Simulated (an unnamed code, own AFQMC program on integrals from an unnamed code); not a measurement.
Two steps: the unnamed code writes the Fock matrix and Cholesky factors of the valence space, and afqmc projects on them the lowest state that overlaps trial and start.

```yaml
crystal:
  periodic: [false, false, false]
  atoms:
    - {symbol: C, position_ang: [-0.145711, 1.358175, -0.183600]}
    - {symbol: Al, position_ang: [0.324385, -0.496179, 0.104966]}
    - {symbol: F, position_ang: [1.900265, -0.940863, 0.431181]}
    - {symbol: S, position_ang: [-1.114394, -2.132198, 0.029387]}
    - {symbol: H, position_ang: [-1.228697, 1.495852, -0.325627]}
    - {symbol: H, position_ang: [0.170433, 1.979238, 0.670273]}
    - {symbol: H, position_ang: [0.367523, 1.753665, -1.075526]}
    - {symbol: H, position_ang: [-0.181604, -3.074789, 0.293146]}
basis:
  gaussian: {orbitals: def2-TZVP}
total_charge: 1
magnetization: {spin_polarized: true, initial_magnetization: 1}
correlation: {method: ccsd_t, electrons: outside_noble_gas, hamiltonian_folder: ham}
```

```sh
$ dft run in.yaml --threads 1 --pin off --events-out ev --progress --plain --max-ram 16896MiB --backend cuda --devices 0, --max-vram 18GiB
```

afqmc runs on the folder ham with

```
--method phaseless --trial cisd --walkers 300 --populations 10 --least-time 60 --time-step 0.005 --steps-per-block 50 --equilibration-blocks 28 --max-blocks 4000 --target-error 0.00029 --factor-cut 1e-05 --start spin_pure --seed 2855 --release-times 0.21,0.42,0.63,0.9 --release-step 0.03 --release-every 5 --taylor-order 6
```

Times are imaginary, in 1/Eh. The walk had a cap of 218 s. With eight or more populations the least sampling time is a fifth of least-time, and the error comes from their spread.

Log:

```
orbitals 148  electrons 12 11  factors 1042 of 1048
reference energy -778.96894158 Eh
CCSD correlation -0.66964359 Eh in 13 cycles, weight of the determinant in the CISD state 0.8072
energy of the start -779.637159 Eh
 block  time / (1/Eh)  mean weight  energy / Eh
     1     0.250  0.9986  -779.620972
     2     0.500  1.0006  -779.631442
     3     0.750  0.9990  -779.644075
     4     1.000  1.0020  -779.649279
     5     1.250  0.9999  -779.652960
     8     2.000  1.0013  -779.662632
    11     2.750  0.9999  -779.664356
    26     6.500  1.0008  -779.667347
    41    10.250  1.0028  -779.660620
    56    14.000  1.0003  -779.659409
    71    17.750  1.0012  -779.672367
    86    21.500  0.9990  -779.667107
   101    25.250  1.0008  -779.665777
   116    29.000  1.0019  -779.663109
   131    32.750  0.9985  -779.667054
   146    36.500  1.0023  -779.665581
   161    40.250  0.9999  -779.663856
   176    44.000  0.9984  -779.652935
   191    47.750  1.0009  -779.676176
   206    51.500  1.0007  -779.665862
error from the spread of 10 populations
released: time / (1/Eh)  energy / Eh  error  mean overlap
  0.21  -779.663612  0.000884  1.0013
  0.42  -779.663227  0.000796  1.0136
  0.63  -779.663010  0.000534  1.0124
  0.90  -779.663747  0.001291  1.0011
energy -779.663827 +/- 0.000618 Eh
(rows thinned)
```

The run passed its tests (sampling time, drift between the halves within three errors, error under three times the target), which doesn't prove that it has relaxed, ending at its cap on processor time.

Against this walk (error 16.8 meV) on the same determinant: CCSD(T) 65.8 meV higher. The error is statistical and leaves out the bias of the constraint. Released to 0.63 1/Eh the energy moves by 22 ± 22 meV (both errors), within twice the noise.

Cautions: constraint bias not in the error; error above the target (16.8 against 7.9 meV).

The walk took 3.6 min on 1 × NVIDIA H100 80GB HBM3 with 2 threads of AMD EPYC 7R13 Processor (Zen 3), on a shared host (the card was shared). The log's last line is the phaseless energy.
